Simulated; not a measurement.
**hcp Os**

Computed with PBE (PAW).

Run with plane-wave cutoff 500 eV, 20×20×1 k mesh (along the axes of the cell as run), Fermi–Dirac smearing 0.1 eV, scalar-relativistic PAW data made under PBE.

Cell: relaxed at this level.

```
Item                                   Result
----------------------------------  ---------
surface energy of the (10-11) face  4.15 J/m²
work function of the (10-11) face     4.48 eV
```

The slab of 12 atoms is relaxed and unreconstructed.

Spin–orbit coupling is not included.

Static lattice: no zero-point or thermal effects.

Cost on a shared machine: about 50 core-minutes (a rough figure).
